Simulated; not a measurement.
**InAgO2 (R-3m, No. 166)**

The numbers are results of B3LYP (VWN-RPA form) (plane waves, PAW), not measurements.

Numerical settings: plane-wave cutoff 460 eV, 8×8×8 k mesh, Fermi–Dirac smearing 0.01 eV, no spin polarisation, scalar-relativistic PAW data made under PBE.

Cell (measured lattice):

```
AgInO2
1.0
    1.63840     0.94593     6.29263
   -1.63840     0.94593     6.29263
    0.00000    -1.89186     6.29263
Ag O In
1 2 1
Direct
  0.00000   0.00000   0.00000
  0.11000   0.11000   0.11000
  0.89000   0.89000   0.89000
  0.50000   0.50000   0.50000
```

```yaml
band_gap: 2.05 eV
smallest_direct_gap_on_the_k_points_sampled: 2.92 eV
```

Note: cell and atoms aren't relaxed at this level (largest force component 0.04 eV/Å, pressure 5.9 GPa).

Spin–orbit coupling is not included.
